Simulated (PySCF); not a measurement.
Level of theory: B3LYP-D3(BJ)/def2-TZVP (PySCF 2.14.0). Gas-phase values, no solvent. One relaxed conformer stands for a flexible species; it need not be the lowest. B3LYP has the VWN-RPA correlation part, as in Gaussian. Excitations are Tamm–Dancoff values on a coarser integration grid. The basis has no diffuse functions, so Rydberg states are missing or too high.

Reference species (SMILES): `CCC=O` (C–C–C–O torsion 124°) (neutral, multiplicity 1).

```
Item                      Result
----------------------  --------
S1–T1 gap (TDA)          0.63 eV
HOMO                    -7.17 eV
S1 oscillator strength     0.000
```

Changed species: `C1C(C1)CC` (C–C–C–C torsion 155°) (X = cyclopropyl; the reference has X = formyl).

Give the shifts of the S1–T1 gap (TDA), HOMO and S1 oscillator strength.

the S1–T1 gap (TDA) drops by 0.44 eV, to 0.19 eV; the HOMO falls by 0.50 eV, to -7.67 eV; the S1 oscillator strength rises by 0.017, to 0.017.
